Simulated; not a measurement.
Isomers of C₂H₃NS, relaxed with PBE0-D4/def2-TZVP; electronic energies, one conformer each and not always the lowest. Functionals use def2-TZVPP; CBS adds triple-zeta CCSD(T) − MP2 to the MP2 limit of def2-TZVPP and def2-QZVPP.

(1) Order them by energy at frozen-core CCSD(T)/CBS, lowest first. (An estimate is asked.)
A. `SC1=NC1`
B. `SC1C=N1`
C. `CN=C=S`
D. `NC=C=S`
E. `C1=NCS1`
F. `NC1=CS1`
G. `CSC#N`
H. `N=C1CS1`

(2) How do B3LYP-D4, r2SCAN-D4, B3LYP, MP2/CBS(def2) place them (kcal/mol, against `CN=C=S`)? (An estimate is asked.)

Results:

(1) C (0.0 kcal/mol), G (2.8 kcal/mol), E (20.0 kcal/mol), H (22.3 kcal/mol), D (26.7 kcal/mol), A (37.9 kcal/mol), B (42.6 kcal/mol), F (47.5 kcal/mol).

(2) The program gave:
```json
{"isomer": "`CSC#N`", "B3LYP-D4": "8.3", "r2SCAN-D4": "9.7", "B3LYP": "8.7", "MP2/CBS(def2)": "4.7"}
{"isomer": "`NC1=CS1`", "B3LYP-D4": "52.3", "r2SCAN-D4": "51.8", "B3LYP": "53.1", "MP2/CBS(def2)": "48.6"}
{"isomer": "`SC1=NC1`", "B3LYP-D4": "42.8", "r2SCAN-D4": "41.2", "B3LYP": "43.3", "MP2/CBS(def2)": "40.2"}
{"isomer": "`NC=C=S`", "B3LYP-D4": "28.8", "r2SCAN-D4": "29.4", "B3LYP": "29.1", "MP2/CBS(def2)": "30.6"}
{"isomer": "`N=C1CS1`", "B3LYP-D4": "26.5", "r2SCAN-D4": "24.1", "B3LYP": "27.3", "MP2/CBS(def2)": "24.4"}
{"isomer": "`SC1C=N1`", "B3LYP-D4": "49.2", "r2SCAN-D4": "48.4", "B3LYP": "50.0", "MP2/CBS(def2)": "45.5"}
{"isomer": "`C1=NCS1`", "B3LYP-D4": "27.1", "r2SCAN-D4": "25.5", "B3LYP": "28.2", "MP2/CBS(def2)": "22.9"}
```

B3LYP here is the variant with VWN-RPA as its local correlation; programs differ in this.

Wall-clock times of runs on species here (7 atoms): PBE0-D4/def2-TZVPP single point (8 runs), 2 to 2.7 s each; r2SCAN-D4/def2-TZVPP single point (8 runs), 3.2 to 4.6 s each; PBE0-D4/def2-TZVP relaxation (8 runs), 17 to 26 s each; PBE0-D4/def2-TZVP vibrational analysis (8 runs), 66 to 78 s each. They ran on 2 threads of various AMD EPYC, Arm Neoverse and Intel Xeon processors. The hosts were shared with other jobs. The program was a development build.
